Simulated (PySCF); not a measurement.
PySCF input:

```python
from pyscf import gto, scf, dft

mol = gto.M(
    atom='''
    Na   -0.00000000   -0.00000000   -1.43481058
    Cl    0.00000000    0.00000000    0.92840684
    ''',
    basis='def2-tzvpd',
    charge=0,
    spin=0,
    verbose=4,
)

mf = dft.RKS(mol, xc='pw6b95').density_fit(auxbasis='def2-universal-jkfit')
mf.grids.level = 3
mf.conv_tol = 1e-9
mf.max_cycle = 100
mf.max_memory = 1500
mf.kernel()
if not mf.converged:
    mf = mf.newton()
    mf.kernel(mf.make_rdm1())
mf.analyze()
```

### Question
Predict the final energy.

### Answer
-623.10166 Eh (PW6B95/def2-TZVPD).
